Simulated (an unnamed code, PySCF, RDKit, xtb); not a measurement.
# Solving CHOSi+, step by step, part 2 of 2

Task: start from the formula CHOSi+ (charge +1), draw up candidate structures, narrow them down in stages, and characterise the one that lies lowest at 400 K.

xtb, the unnamed code and PySCF; isolated molecules.

### 13 Frequencies after a tight-binding relaxation (GFN2-xTB)

The input, start.xyz:

```xyz
4
c927
C      1.466698    -0.032695    -0.290830
O      2.336284    -0.510771    -0.804797
Si     0.034447     0.963459     0.847646
H     -0.920179     0.356006    -0.172928
```

Started as:

```bash
xtb start.xyz --gfn 2 --ohess tight --chrg 1
```

Log, shortened:

```text
* xtb version 6.7.1
[...]
          :  # basis functions                  19          :
[...]
          :  # electrons                        14          :
[...]
          :  Hamiltonian                  GFN2-xTB          :
[...]
          :  net charge                          1          :
          :  unpaired electrons                  0          :
[...]
   *** convergence criteria satisfied after 12 iterations ***
[...]
   *** GEOMETRY OPTIMIZATION CONVERGED AFTER 12 ITERATIONS ***
[...]
   *** convergence criteria satisfied after 3 iterations ***
[...]
         ::                     SUMMARY                     ::
         :::::::::::::::::::::::::::::::::::::::::::::::::::::
         :: total energy              -7.883577005470 Eh    ::
         :: gradient norm              0.000031694025 Eh/a0 ::
         :: HOMO-LUMO gap              1.599926020304 eV    ::
         ::.................................................::
         :: SCC energy                -7.975014719364 Eh    ::
         :: -> isotropic ES            0.130522309573 Eh    ::
         :: -> anisotropic ES         -0.011786575752 Eh    ::
         :: -> anisotropic XC         -0.006424173072 Eh    ::
         :: -> dispersion             -0.001308283221 Eh    ::
         :: repulsion energy           0.091437713895 Eh    ::
         :: add. restraining           0.000000000000 Eh    ::
         :: total charge               1.000000000000 e     ::
         :::::::::::::::::::::::::::::::::::::::::::::::::::::
[...]
         7        2.0000           -0.6253006             -17.0153 (HOMO)
         8                         -0.5665044             -15.4154 (LUMO)
[...]
     #   Z          covCN         q      C6AA      α(0)
     1   6 C        1.727     0.176    27.098     8.424
     2   8 O        0.856     0.093    13.920     5.002
     3  14 Si       1.787     0.597   175.393    28.145
     4   1 H        0.916     0.134     1.509     1.921
[...]
molecular dipole:
                 x           y           z       tot (Debye)
 q only:        0.787       0.955       0.518
   full:        0.643       0.968       0.511       3.227
molecular quadrupole (traceless):
[...]
          | TOTAL ENERGY               -7.883577005469 Eh   |
          | TOTAL ENTHALPY             -7.864741206406 Eh   |
          | TOTAL FREE ENERGY          -7.895353500864 Eh   |
          | GRADIENT NORM               0.000031743310 Eh/α |
[...]
```

### 14 Electronic excitations (TD-PBE0/def2-SVPD)

An in-house driver calls PySCF's response routines at TD-PBE0/def2-SVPD; it has no typed input.

Log:

```text
coarse grid: 4416 points
cycle   1  E = -402.4639277808  dE =  5.485e-01  |g| = 6.220e-01  |ddm| = 2.203e+00
cycle   2  E = -402.0388845000  dE =  4.250e-01  |g| = 1.632e+00  |ddm| = 1.591e+00
cycle   3  E = -402.5614255717  dE = -5.225e-01  |g| = 6.994e-02  |ddm| = 9.895e-01
cycle   4  E = -402.5628315866  dE = -1.406e-03  |g| = 2.237e-02  |ddm| = 1.764e-01
cycle   5  E = -402.5629722929  dE = -1.407e-04  |g| = 6.129e-03  |ddm| = 3.816e-02
cycle   6  E = -402.5629866812  dE = -1.439e-05  |g| = 1.115e-03  |ddm| = 1.131e-02
cycle   7  E = -402.5629870767  dE = -3.954e-07  |g| = 2.553e-04  |ddm| = 2.072e-03
final grid: 39720 points
cycle   8  E = -402.6223876618  dE =  1.004e-05  |g| = 1.093e-02  |ddm| = 2.604e-02
cycle   9  E = -402.6222869342  dE =  1.007e-04  |g| = 2.565e-02  |ddm| = 2.125e-02
cycle  10  E = -402.6224097172  dE = -1.228e-04  |g| = 2.029e-04  |ddm| = 1.508e-02
cycle  11  E = -402.6224097286  dE = -1.143e-08  |g| = 6.691e-05  |ddm| = 3.817e-04
cycle  12  E = -402.6224097301  dE = -1.508e-09  |g| = 2.043e-05  |ddm| = 1.132e-04
cycle  13  E = -402.6224097303  dE = -1.185e-10  |g| = 2.987e-06  |ddm| = 2.628e-05
converged SCF energy = -402.6224097303

Static polarisability (au): isotropic 37.114, principal 27.912 32.183 51.247

Singlet excitations
state   eV       nm        f      main configurations
  1   2.5842    479.8   0.00843   H->L 0.99
  2   5.6961    217.7   0.18719   H->L+1 0.94
  3   5.7058    217.3   0.00162   H->L+2 0.67, H-1->L 0.33
  4   6.0606    204.6   0.03420   H-1->L 0.66, H->L+2 0.32
  5   6.5864    188.2   0.02917   H->L+3 0.94
  6   8.2170    150.9   0.04047   H-1->L+1 0.66, H->L+4 0.31
  7   8.2193    150.8   0.00090   H-2->L 0.91
  8   8.8142    140.7   0.02411   H-3->L 0.83, H-2->L+1 0.14

Triplet excitations (Tamm-Dancoff, eV): 1.4479 4.0881 4.8798
```

The roots found:

```csv
excited state,energy (eV),strength
1,2.584,0.0084
2,5.696,0.1872
3,5.706,0.0016
4,6.061,0.0342
5,6.586,0.0292
6,8.217,0.0405
7,8.219,0.0009
8,8.814,0.0241
```

### 15 NMR shieldings (GIAO PBE0/pcSseg-1)

An in-house driver calls PySCF's response routines at GIAO PBE0/pcSseg-1; it has no typed input.

Log:

```text
coarse grid: 4416 points
cycle   1  E = -402.6417927049  dE =  5.621e-01  |g| = 6.463e-01  |ddm| = 1.876e+00
cycle   2  E = -402.1937953233  dE =  4.480e-01  |g| = 1.691e+00  |ddm| = 1.261e+00
cycle   3  E = -402.7410408629  dE = -5.472e-01  |g| = 7.648e-02  |ddm| = 6.997e-01
cycle   4  E = -402.7423448386  dE = -1.304e-03  |g| = 2.294e-02  |ddm| = 1.258e-01
cycle   5  E = -402.7424507168  dE = -1.059e-04  |g| = 5.321e-03  |ddm| = 2.637e-02
cycle   6  E = -402.7424596315  dE = -8.915e-06  |g| = 1.457e-03  |ddm| = 8.203e-03
final grid: 39720 points
cycle   7  E = -402.7716264233  dE =  1.624e-05  |g| = 1.328e-02  |ddm| = 1.207e-02
cycle   8  E = -402.7714876776  dE =  1.387e-04  |g| = 3.080e-02  |ddm| = 1.727e-02
cycle   9  E = -402.7716569202  dE = -1.692e-04  |g| = 7.217e-04  |ddm| = 1.235e-02
cycle  10  E = -402.7716570435  dE = -1.233e-07  |g| = 1.222e-04  |ddm| = 8.371e-04
cycle  11  E = -402.7716570489  dE = -5.367e-09  |g| = 1.761e-05  |ddm| = 1.812e-04
cycle  12  E = -402.7716570489  dE = -6.520e-11  |g| = 3.982e-06  |ddm| = 1.514e-05
converged SCF energy = -402.7716570489

GIAO shielding tensors (ppm)
atom      isotropic    diamagn.    paramagn.     s11        s22        s33       span
  0 C       -0.267     263.852    -264.119   -146.973    -85.577    231.750    378.723
  1 O     -178.922     396.412    -575.334   -340.583   -288.917     92.733    433.316
  2 Si    -151.396     870.130   -1021.526  -1333.634    377.359    502.088   1835.722
  3 H       21.211      25.141      -3.931     14.363     22.662     26.608     12.244
```

Isotropic shieldings (absolute, not shifts):

```csv
atoms,shielding (ppm)
C1,-0.3
O2,-178.9
Si3,-151.4
H4,21.21
```

### 16 One electron fewer at the same geometry (PBE0/def2-TZVPD)

The input, input.yaml:

```yaml
crystal:
  periodic: [false, false, false]
  atoms:
    - {symbol: C, position_ang: [1.466698, -0.032695, -0.290830]}
    - {symbol: O, position_ang: [2.336284, -0.510771, -0.804797]}
    - {symbol: Si, position_ang: [0.034447, 0.963459, 0.847646]}
    - {symbol: H, position_ang: [-0.920179, 0.356006, -0.172928]}
basis:
  gaussian:
    orbitals: def2-TZVPD
total_charge: 2
magnetization:
  spin_polarized: true
  initial_magnetization: 1
hamiltonian:
  xc: pbe0
```

Started as:

```bash
dft run input.yaml --threads 1 --pin off --max-ram 2610MiB --events-out events.jsonl --progress --plain --runs-dir runs
```

Log:

```text
Warning: RAYON_NUM_THREADS=1 ignored (pool sized by the plan → 1); use --threads N
[... 2 set-up lines as earlier in the session ...]
  parameter a = 0.25
  parameter kappa = 0.804
  parameter beta = 0.06672455060314922
  exchange = (1 - a)*pbe_x(kappa = kappa, mu = beta*pi^2/3) + a*exact_x
  correlation = pbe_c(beta = beta)
705 factors; their error is unknown
mean field evaluation 1: about -10907.5354 eV, gradient 8.6e1 eV
mean field evaluation 2: about -10528.3922 eV, gradient 1.8e2 eV
mean field evaluation 4: about -10944.1898 eV, gradient 1.3e1 eV
mean field evaluation 8: about -10945.2228 eV, gradient 2.2e-1 eV
mean field evaluation 16: about -10945.2425 eV, gradient 1.1e-3 eV
mean field -10945.24252698 eV, -402.2302439145 hartree, gradient 8.9e-5 eV, S^2 0.758438; 0 other end points of the search recorded, 0 dependent functions left out
reference -10945.24255203 eV, -402.2302448351 hartree; 14, 13 occupied and 115, 116 virtual orbitals, 705 factors
Total energy: -10945.24255203 eV, -402.2302448351 hartree
```

Run time: 9 s. Hardware: 1 thread of AMD EPYC (Zen 3), shared host.

Difference from the parent: 16.86 eV.

### 17 One electron more at the same geometry (PBE0/def2-TZVPD)

input.yaml, as its differences from that of step 16:

```diff
@@ -8,9 +8,5 @@
 basis:
-  gaussian:
-    orbitals: def2-TZVPD
-total_charge: 2
-magnetization:
-  spin_polarized: true
-  initial_magnetization: 1
-hamiltonian:
-  xc: pbe0
+  gaussian: {orbitals: def2-TZVPD}
+magnetization: {spin_polarized: true, initial_magnetization: 1}
+hamiltonian: {xc: {name: PBE0}}
+scf: {lower_state_search: "off"}
```

Started as:

```bash
dft run input.yaml --threads 1 --pin off --max-ram 2610MiB --events-out events.jsonl --progress --plain --runs-dir runs
```

Log, shortened:

```text
Warning: RAYON_NUM_THREADS=1 ignored (pool sized by the plan → 1); use --threads N
[... 2 set-up lines as earlier in the session ...]
[...]
705 factors; their error is unknown
[...]
mean field -10970.17860483 eV, -403.1466278732 hartree, gradient 5.3e-6 eV, S^2 0.757092; 0 other end points of the search recorded, 0 dependent functions left out
reference -10970.17863435 eV, -403.1466289583 hartree; 15, 14 occupied and 114, 115 virtual orbitals, 705 factors
Total energy: -10970.17863435 eV, -403.1466289583 hartree
Checks for a lower state left out: stability, starts, cluster_reference, orbital_swaps, neighbouring_geometries, increment
```

It took 6 s on 1 thread of AMD EPYC (Zen 3), shared host.

Parent less the species with the added electron: 8.08 eV.

### 18 The triplet at the same geometry (PBE0/def2-TZVPD)

input.yaml, as its differences from that of step 17:

```diff
@@ -8,5 +8,9 @@
 basis:
-  gaussian: {orbitals: def2-TZVPD}
-magnetization: {spin_polarized: true, initial_magnetization: 1}
-hamiltonian: {xc: {name: PBE0}}
-scf: {lower_state_search: "off"}
+  gaussian:
+    orbitals: def2-TZVPD
+total_charge: 1
+magnetization:
+  spin_polarized: true
+  initial_magnetization: 2
+hamiltonian:
+  xc: {name: PBE0}
```

Started as:

```bash
dft run input.yaml --threads 1 --pin off --max-ram 2610MiB --events-out events.jsonl --progress --plain --runs-dir runs
```

Log, shortened:

```text
Warning: RAYON_NUM_THREADS=1 ignored (pool sized by the plan → 1); use --threads N
[... 7 set-up lines as earlier in the session ...]
705 factors; their error is unknown
mean field evaluation 1: about -10931.3179 eV, gradient 7.2e1 eV
mean field evaluation 2: about -10533.3531 eV, gradient 1.8e2 eV
mean field evaluation 4: about -10957.4188 eV, gradient 3.0e1 eV
mean field evaluation 8: about -10960.5920 eV, gradient 2.0e-1 eV
mean field evaluation 16: about -10960.6116 eV, gradient 2.2e-3 eV
mean field -10960.61162185 eV, -402.7950477336 hartree, gradient 4.6e-5 eV, S^2 2.005142; 0 other end points of the search recorded, 0 dependent functions left out
reference -10960.61165112 eV, -402.7950488094 hartree; 15, 13 occupied and 114, 116 virtual orbitals, 705 factors
Total energy: -10960.61165112 eV, -402.7950488094 hartree
```

Wall time 9.3 s (1 thread of AMD EPYC (Zen 3), shared host).

It lies 1.49 eV above the singlet.

### 19 Stability of the closed-shell solution (PBE0/def2-SVP)

The input, run.py:

```python
# O=C=[SiH+]
from pyscf import gto, dft

mol = gto.Mole()
mol.atom = [
    ('C', (1.466698, -0.032695, -0.290830)),
    ('O', (2.336284, -0.510771, -0.804797)),
    ('Si', (0.034447, 0.963459, 0.847646)),
    ('H', (-0.920179, 0.356006, -0.172928)),
]
mol.basis = 'def2-svp'
mol.verbose = 3
mol.spin = 0
mol.charge = 1
mol.max_memory = 1860
mol.build()

calc0 = dft.RKS(mol, xc='pbe0')
calc0 = calc0.density_fit(auxbasis='def2-universal-jkfit')
calc0.max_cycle = 100
calc0.grids.level = 3
calc0.kernel()
if not calc0.converged:
    calc0 = calc0.newton().run(calc0.mo_coeff, calc0.mo_occ)

e_final = calc0.e_tot
print('Final energy', e_final)
mo_i, mo_e, stable_i, stable_e = calc0.stability(internal=True, external=True, return_status=True)
print('stable: internal', stable_i, 'external', stable_e)
```

Started as:

```bash
OMP_NUM_THREADS=1 python run.py
```

Log:

```text
converged SCF energy = -402.615480408262
Final energy -402.615480408262
<class 'pyscf.df.df_jk.DFRKS'> wavefunction is stable in the internal stability analysis
<class 'pyscf.df.df_jk.DFRKS'> wavefunction is stable in the real -> complex stability analysis
<class 'pyscf.df.df_jk.DFRKS'> wavefunction is stable in the RHF/RKS -> UHF/UKS stability analysis
stable: internal True external True
```

### 20 What came out

This closing draws on all 2 parts.

```
                                                       quantity                                                                   value
                                         lowest structure found                                              [O][C][SiH] ‡, singlet, Cs
                                                  next finalist                      [CH]1[O][Si]1 ‡, singlet, 5.5 kcal/mol higher in G
                      share at equilibrium, among the finalists                                                                  99.9 %
                                                         funnel  16 starts, 8 minima at GFN2-xTB, 8 screening runs, 3 relaxed, 3 ranked
harmonic wavenumbers, lowest and highest (PBE0-D3(BJ)/def2-SVP)                                                       236 and 2345 cm⁻¹
                            rotational constants, same geometry                                              7.315, 0.1485, 0.1455 cm⁻¹
                                  HOMO energy (PBE0/def2-TZVPD)                                                               -14.36 eV
                                  LUMO energy (PBE0/def2-TZVPD)                                                               -10.23 eV
                                HOMO–LUMO gap (PBE0/def2-TZVPD)                                                                 4.12 eV
                          lowest excitation (TD-PBE0/def2-SVPD)                                                     2.58 eV (f = 0.008)
            lowest triplet excitation, same level, Tamm-Dancoff                                                                 1.45 eV
                                     vertical ionisation energy                                                                16.86 eV
                 vertical recombination energy (electron added)                                                                 8.08 eV
                                  vertical triplet less singlet                                                                +1.49 eV
```

**Reading.** The search ends on `[O][C][SiH]` ‡. The margin of 5.5 kcal/mol over the next finalist is beyond the usual error of the last level; it says nothing of structures that weren't ranked. GFN2-xTB, HF/def2-TZVPP and MP2/def2-TZVPP already put its bonding pattern lowest among the structures in one piece; HF/STO-3G favours the singlet [C][O][SiH] ‡; r2SCAN-D4/def2-SVP and PBE0-D3(BJ)/def2-SVP favour the singlet [CH]1[O][Si]1 ‡. Lowest found is not proven lowest: the search is finite, and each finalist counts with one conformer.

‡ marks the bonded skeleton alone, with all bonds drawn single: no Lewis structure was assigned that passes a check against the bond lengths.
